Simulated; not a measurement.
The structure below was handed to an optimiser as a first guess. [propane]+ (intended: bonds 2 C–C, 8 C–H), all coordinates scaled by 0.88.

```xyz
11

C      0.9930     0.4544    -0.2804
C      0.1161    -0.5333    -0.0524
C     -1.0797    -0.0560     0.3195
H      1.8416     0.0998    -0.5449
H      0.6763     1.0302    -0.9764
H      1.1187     0.9802     0.5096
H      0.4576    -1.1105     0.6363
H      0.0152    -1.0606    -0.8500
H     -1.6954    -0.7711     0.4788
H     -1.0005     0.4585     1.1230
H     -1.4428     0.5084    -0.3631
```
Charge +1, spin multiplicity 2.

Q: Describe the outcome of relaxing it with PBE0-D3(BJ)/def2-TZVP, unrestricted.

A: After 8 energy evaluations the energy has fallen by 129.5 kcal/mol and the intended bonds are there. The end point (C2v): first-order saddle, 108i cm⁻¹. The lowest imaginary mode moves mainly H10, H6, H11, H5, H9. The symmetry of the start probably held the run here.
Followed downhill from there, the structure relaxes by a further 0.20 kcal/mol and now the bonds are those of the previous point (now against before: another conformation, C–C–C–H torsions 33/34/80/162° against 56/180°). The end point (C2): minimum.

Final geometry:
```xyz
11

C      1.1473     0.5342    -0.3469
C      0.0944    -0.4334    -0.0425
C     -1.2504    -0.0607     0.3932
H      2.1492     0.1048    -0.3513
H      0.9781     0.9360    -1.3706
H      1.0823     1.4253     0.2886
H      0.4873    -1.3740     0.5157
H      0.1019    -1.3308    -0.7810
H     -1.9855    -0.8570     0.2762
H     -1.2210     0.1758     1.4801
H     -1.5837     0.8796    -0.0615
```

Another start of this set ends 1.63 kcal/mol lower at this level (same bonds; that end against this one: C–C 1.57 against 1.46 Å; sorted bond angles differing by up to 39°; C–C–C–H torsions 67/180° against 33/34/80/162°, perhaps another electronic state; C2v). At the end point <S²> = 0.75. Bonds are judged by distance (1.2 times the sum of covalent radii, 1.32 for bridging hydrogen, 1.5 where pieces are held stiffly; atoms across a flat four-ring of two O, N, S or halogen bridges, and doubly bridged s-block atoms, are not joined).
